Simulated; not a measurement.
**Nudged elastic band run: BH5O2**

input.yaml

```yaml
crystal:
  periodic: [false, false, false]
  atoms:
    - { symbol: B, position_ang: [-0.2248, -0.916735, -0.146451] }
    - { symbol: O, position_ang: [-0.237122, 0.03276, 0.847338] }
    - { symbol: H, position_ang: [-1.092468, 0.071781, 1.308255] }
    - { symbol: O, position_ang: [0.902404, -1.100946, -0.886836] }
    - { symbol: H, position_ang: [1.615517, -0.496157, -0.604378] }
    - { symbol: H, position_ang: [-1.191458, -1.612801, -0.400314] }
    - { symbol: H, position_ang: [0.639188, 3.032145, 1.81394] }
    - { symbol: H, position_ang: [0.511938, 2.318853, 1.554148] }
basis:
  gaussian: { orbitals: def2-SVP }
hamiltonian:
  xc: pbe
neb:
  order_check: false
  images: 9
  f_tol: 0.05
  max_iterations: 60
  final_atoms:
    - { symbol: B, position_ang: [-0.17455367, 0.17464532, -0.20512467] }
    - { symbol: O, position_ang: [-0.23484339, 0.13755894, 1.72672872] }
    - { symbol: H, position_ang: [-0.58398767, 1.02726893, 1.93148493] }
    - { symbol: O, position_ang: [1.21308346, 0.06278484, -0.39191352] }
    - { symbol: H, position_ang: [1.46649873, -0.85918019, -0.56844974] }
    - { symbol: H, position_ang: [-0.89660184, -0.77906037, -0.46313479] }
    - { symbol: H, position_ang: [-0.60520976, 1.3168465, -0.33042409] }
    - { symbol: H, position_ang: [0.73881312, 0.24803603, 1.78653517] }
  initial_path:
    images:
      - { positions_ang: [[-0.2248, -0.916735, -0.146451], [-0.237122, 0.03276, 0.847338], [-1.092468, 0.071781, 1.308255], [0.902404, -1.100946, -0.886836], [1.615517, -0.496157, -0.604378], [-1.191458, -1.612801, -0.400314], [0.639188, 3.032145, 1.81394], [0.511938, 2.318853, 1.554148]] }
      - { positions_ang: [[-0.17688747, -0.74654093, -0.11171551], [-0.20033236, 0.06848829, 1.03065781], [-1.0696897, 0.05596781, 1.4674557], [0.97433586, -0.91775494, -0.83335046], [1.60346654, -0.62720535, -0.60563931], [-1.15154954, -1.32074956, -0.44050767], [0.5276837, 2.706219, 1.50547543], [0.41617196, 2.11047568, 1.47332601]] }
      - { positions_ang: [[-0.12897494, -0.57634686, -0.07698001], [-0.16354271, 0.10421658, 1.21397761], [-1.0469114, 0.04015462, 1.6266564], [1.04626771, -0.73456389, -0.77986492], [1.59141608, -0.7582537, -0.60690062], [-1.11164107, -1.02869812, -0.48070134], [0.4161794, 2.380293, 1.19701086], [0.32040592, 1.90209836, 1.39250403]] }
      - { positions_ang: [[-0.0810624, -0.40615279, -0.04224452], [-0.12675307, 0.13994487, 1.39729742], [-1.02413309, 0.02434144, 1.7858571], [1.11819957, -0.55137283, -0.72637938], [1.57936562, -0.88930205, -0.60816193], [-1.07173261, -0.73664667, -0.52089501], [0.3046751, 2.054367, 0.88854628], [0.22463988, 1.69372104, 1.31168204]] }
      - { positions_ang: [[-0.03314987, -0.23595872, -0.00750903], [-0.08996342, 0.17567316, 1.58061722], [-1.00135479, 0.00852825, 1.9450578], [1.19013143, -0.36818178, -0.67289383], [1.56731516, -1.0203504, -0.60942325], [-1.03182415, -0.44459523, -0.56108868], [0.1931708, 1.728441, 0.58008171], [0.12887384, 1.48534372, 1.23086006]] }
      - { positions_ang: [[0.01476266, -0.06576464, 0.02722646], [-0.05317378, 0.21140145, 1.76393703], [-0.97857649, -0.00728494, 2.1042585], [1.26206329, -0.18499072, -0.61940829], [1.5552647, -1.15139875, -0.61068456], [-0.99191569, -0.15254379, -0.60128235], [0.0816665, 1.402515, 0.27161714], [0.0331078, 1.27696639, 1.15003807]] }
      - { positions_ang: [[-0.0231006, -0.01768265, -0.01924376], [-0.0895077, 0.19663295, 1.75649537], [-0.89965873, 0.19962583, 2.06970378], [1.25226732, -0.13543561, -0.57390934], [1.53751151, -1.09295504, -0.60223759], [-0.97285292, -0.27784711, -0.57365284], [-0.05570875, 1.3853813, 0.15120889], [0.17424886, 1.07118032, 1.27733749]] }
      - { positions_ang: [[-0.06096387, 0.03039934, -0.06571399], [-0.12584162, 0.18186445, 1.74905371], [-0.82074096, 0.40653661, 2.03514907], [1.24247136, -0.0858805, -0.52841038], [1.51975832, -1.03451133, -0.59379063], [-0.95379015, -0.40315042, -0.54602333], [-0.193084, 1.3682476, 0.03080065], [0.31538993, 0.86539425, 1.40463691]] }
      - { positions_ang: [[-0.09882714, 0.07848133, -0.11218422], [-0.16217554, 0.16709595, 1.74161205], [-0.7418232, 0.61344738, 2.00059436], [1.23267539, -0.03632538, -0.48291143], [1.50200512, -0.97606761, -0.58534367], [-0.93472738, -0.52845374, -0.51839382], [-0.33045925, 1.3511139, -0.0896076], [0.45653099, 0.65960817, 1.53193633]] }
      - { positions_ang: [[-0.1366904, 0.12656332, -0.15865445], [-0.19850946, 0.15232744, 1.73417038], [-0.66290543, 0.82035816, 1.96603964], [1.22287943, 0.01322973, -0.43741248], [1.48425193, -0.9176239, -0.57689671], [-0.91566461, -0.65375705, -0.4907643], [-0.46783451, 1.3339802, -0.21001584], [0.59767206, 0.4538221, 1.65923575]] }
      - { positions_ang: [[-0.17455367, 0.17464532, -0.20512467], [-0.23484339, 0.13755894, 1.72672872], [-0.58398767, 1.02726893, 1.93148493], [1.21308346, 0.06278484, -0.39191352], [1.46649873, -0.85918019, -0.56844974], [-0.89660184, -0.77906037, -0.46313479], [-0.60520976, 1.3168465, -0.33042409], [0.73881312, 0.24803603, 1.78653517]] }
```

Run as:

```bash
$ dft run input.yaml --threads 1 --pin off --max-ram 2048MiB --backend cpu --events-out ev --progress --plain --runs-dir out
```

Output, in part (warnings, iteration lines, the closing report on the highest movable image, with atoms numbered from 0):

```
NEB end point (image 0): max|allowed force component| = 3.371e-3 eV/Å (the criterion of neb.relax_end_points is 1.000e-2)
NEB end point (image 10): max|allowed force component| = 2.942e-2 eV/Å (the criterion of neb.relax_end_points is 1.000e-2)
NEB iter   1: max|band force component| = 9.727e1 eV/Å  barrier→ = 14.5764 eV  barrier← = 13.4374 eV  Δτ_max = 0.1991 Å  (263 SCF iters)
NEB iter   2: max|band force component| = 4.388e1 eV/Å  barrier→ = 7.0884 eV  barrier← = 5.9493 eV  Δτ_max = 0.2000 Å  (287 SCF iters)
NEB iter   3: max|band force component| = 1.714e1 eV/Å  barrier→ = 2.7531 eV  barrier← = 1.6141 eV  Δτ_max = 0.1962 Å  (265 SCF iters)
NEB iter   4: max|band force component| = 8.530e0 eV/Å  barrier→ = 1.9828 eV  barrier← = 0.8437 eV  Δτ_max = 0.1987 Å  (271 SCF iters)
NEB iter   5: max|band force component| = 2.609e0 eV/Å  barrier→ = 2.0529 eV  barrier← = 0.9139 eV  Δτ_max = 0.2000 Å  (250 SCF iters)
NEB iter   6: max|band force component| = 2.844e0 eV/Å  barrier→ = 1.9521 eV  barrier← = 0.8130 eV  Δτ_max = 0.1005 Å  (254 SCF iters)
NEB iter   7: max|band force component| = 1.254e0 eV/Å  barrier→ = 1.8283 eV  barrier← = 0.6892 eV  Δτ_max = 0.1025 Å  (237 SCF iters)
NEB iter   8: max|band force component| = 1.586e0 eV/Å  barrier→ = 1.6882 eV  barrier← = 0.5491 eV  Δτ_max = 0.0501 Å  (237 SCF iters)
NEB iter   9: max|band force component| = 1.256e0 eV/Å  barrier→ = 1.5671 eV  barrier← = 0.4281 eV  Δτ_max = 0.0501 Å  (234 SCF iters)
NEB iter  10: max|band force component| = 5.124e-1 eV/Å  barrier→ = 1.5794 eV  barrier← = 0.4403 eV  Δτ_max = 0.1004 Å  (230 SCF iters)
NEB iter  11: max|band force component| = 7.213e-1 eV/Å  barrier→ = 1.5882 eV  barrier← = 0.4492 eV  Δτ_max = 0.0500 Å  (233 SCF iters)
NEB iter  12: max|band force component| = 3.893e-1 eV/Å  barrier→ = 1.5918 eV  barrier← = 0.4527 eV  CI = image 7  Δτ_max = 0.0501 Å  (232 SCF iters)
NEB iter  13: max|band force component| = 1.467e0 eV/Å  barrier→ = 1.6467 eV  barrier← = 0.5076 eV  CI = image 5  Δτ_max = 0.1036 Å  (237 SCF iters)
NEB iter  14: max|band force component| = 1.121e0 eV/Å  barrier→ = 1.9350 eV  barrier← = 0.7960 eV  CI = image 5  Δτ_max = 0.1005 Å  (240 SCF iters)
NEB iter  15: max|band force component| = 1.707e0 eV/Å  barrier→ = 2.1036 eV  barrier← = 0.9645 eV  CI = image 5  Δτ_max = 0.0498 Å  (243 SCF iters)
NEB iter  16: max|band force component| = 1.175e0 eV/Å  barrier→ = 2.0015 eV  barrier← = 0.8624 eV  CI = image 5  Δτ_max = 0.0508 Å  (239 SCF iters)
NEB iter  17: max|band force component| = 1.248e0 eV/Å  barrier→ = 1.9629 eV  barrier← = 0.8238 eV  CI = image 5  Δτ_max = 0.0250 Å  (235 SCF iters)
NEB iter  18: max|band force component| = 4.977e-1 eV/Å  barrier→ = 1.9504 eV  barrier← = 0.8114 eV  CI = image 5  Δτ_max = 0.0501 Å  (229 SCF iters)
NEB iter  19: max|band force component| = 3.286e-1 eV/Å  barrier→ = 1.9319 eV  barrier← = 0.7929 eV  CI = image 5  Δτ_max = 0.0994 Å  (229 SCF iters)
NEB iter  20: max|band force component| = 1.771e-1 eV/Å  barrier→ = 1.9219 eV  barrier← = 0.7828 eV  CI = image 5  Δτ_max = 0.1001 Å  (240 SCF iters)
NEB iter  21: max|band force component| = 2.683e-1 eV/Å  barrier→ = 1.9215 eV  barrier← = 0.7824 eV  CI = image 5  Δτ_max = 0.0501 Å  (227 SCF iters)
NEB iter  22: max|band force component| = 2.216e-1 eV/Å  barrier→ = 1.9211 eV  barrier← = 0.7821 eV  CI = image 5  Δτ_max = 0.0500 Å  (213 SCF iters)
NEB iter  23: max|band force component| = 2.059e-1 eV/Å  barrier→ = 1.9210 eV  barrier← = 0.7819 eV  CI = image 5  Δτ_max = 0.0500 Å  (218 SCF iters)
NEB iter  24: max|band force component| = 1.590e-1 eV/Å  barrier→ = 1.9210 eV  barrier← = 0.7819 eV  CI = image 5  Δτ_max = 0.0998 Å  (208 SCF iters)
NEB iter  25: max|band force component| = 1.207e-1 eV/Å  barrier→ = 1.9209 eV  barrier← = 0.7819 eV  CI = image 5  Δτ_max = 0.0996 Å  (202 SCF iters)
NEB iter  26: max|band force component| = 9.003e-2 eV/Å  barrier→ = 1.9209 eV  barrier← = 0.7819 eV  CI = image 5  Δτ_max = 0.0495 Å  (199 SCF iters)
NEB iter  27: max|band force component| = 1.093e-1 eV/Å  barrier→ = 1.9209 eV  barrier← = 0.7819 eV  CI = image 5  Δτ_max = 0.0250 Å  (199 SCF iters)
NEB iter  28: max|band force component| = 1.028e-1 eV/Å  barrier→ = 1.9209 eV  barrier← = 0.7819 eV  CI = image 5  Δτ_max = 0.0249 Å  (188 SCF iters)
NEB iter  29: max|band force component| = 3.893e-2 eV/Å  barrier→ = 1.9209 eV  barrier← = 0.7819 eV  CI = image 5  Δτ_max = 0.0000 Å  (408 SCF iters)
Total energy: -4842.44308872 eV, -177.9565011845 hartree
Atom 0 at    -0.050225     0.106865     0.005986 Å, force    -0.000012    -0.000151     0.000104 eV/Å
Atom 1 at    -0.001044    -0.017208     1.622768 Å, force     0.000002    -0.000009    -0.000055 eV/Å
Atom 2 at    -0.910035    -0.160193     1.951030 Å, force     0.000054    -0.000001     0.000016 eV/Å
Atom 3 at     0.920130    -0.620495    -0.656174 Å, force    -0.000076     0.000296     0.000252 eV/Å
Atom 4 at     1.785003    -0.595260    -0.211857 Å, force     0.000038    -0.000119    -0.000126 eV/Å
Atom 5 at    -1.182342     0.041629    -0.443286 Å, force    -0.000007     0.000017    -0.000097 eV/Å
Atom 6 at     0.241009     1.476568     0.115124 Å, force     0.000079    -0.000010    -0.000119 eV/Å
Atom 7 at     0.120704     1.096994     1.102109 Å, force    -0.000079    -0.000024     0.000027 eV/Å
Dipole moment:    -0.023293     0.142552     0.461224 e Å
```

The run converged. The profile has 2 maxima (images 5, 7) with wells between them (image 6): this band takes more than one step, which may be the mechanism or a detour left from its start path. Neighbouring images differ by up to 1.6 eV, so the band resolves the path poorly. A vibrational analysis at the climbing image gives one clearly imaginary mode, 1175i cm⁻¹: a first-order saddle point. The orbitals stay closed-shell, which can raise the energy where a bond breaks towards radicals; this wasn't checked here.

Final band (atoms are numbered from 1 in the order of the input):

```tsv
image	path coordinate (Å)	energy (kcal/mol)	B1–O2 (Å)	H7–H8 (Å)	B1–H7 (Å)
0	0.00	0.0	1.37	0.77	4.49
1	0.92	0.1	1.38	0.77	4.25
2	1.84	0.3	1.38	0.77	3.75
3	2.76	1.1	1.38	0.77	3.10
4	3.69	7.5	1.39	0.77	2.22
5	4.61	44.3	1.62	1.06	1.40
6	5.42	28.7	1.95	1.89	1.24
7	6.22	31.7	2.01	2.36	1.24
8	7.03	31.4	2.00	2.41	1.23
9	7.84	26.7	1.99	2.54	1.23
10	8.65	26.3	1.93	2.73	1.23
```

Time of the run: 3.8 min on 1 thread of Intel(R) Xeon(R) Platinum 8375C CPU @ 2.90GHz (Ice Lake), on a shared host, peak memory 0.14 GiB.
